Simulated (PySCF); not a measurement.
These 3 structures share the formula C3H3F3. The calculation used PySCF, PBE0-D3(BJ)/def2-SVP geometry optimisation, gas phase. Energies are electronic, without zero-point or thermal terms, for one conformer each. No frequencies were run at this level. Point groups hold within 0.08 Å.

Question: Order them by energy at this level, lowest first, and give relative energies in kcal/mol.
A. `F[C@H]1CC1(F)F`
B. `[F:1]/[CH:2]=[CH:3]/[CH:4]([F:5])[F:6]` with C2–C3–C4–F5 -122°
C. `FC(F)(F)C=C`

Answer: C (0.0), B (14.4), A (24.1).

As drawn, the lowest has a C=C bond outside aromatic rings, which the highest lacks; the highest has a three-membered ring, which the lowest lacks.

```csv
SMILES,E (Eh),E rel (kcal/mol),dipole (D),point group,"A, B, C (MHz)"
C=CC(F)(F)F,-414.90804,0.0,2.23,near Cs,"5476, 2958, 2883"
F/C=C/C(F)F,-414.88506,14.4,1.35,C1,"8542, 1881, 1630"
F[C@H]1CC1(F)F,-414.86958,24.1,2.05,C1,"5858, 3058, 2646"
```

Cost: 3 timed runs behind this (PBE0-D3(BJ)/def2-SVP geometry optimisation; inputs of 9 atoms) needed 24 to 30 s of wall time each, on one thread of Arm Neoverse V1 or Arm Neoverse V2. The hosts were shared with other jobs, which can slow a run.
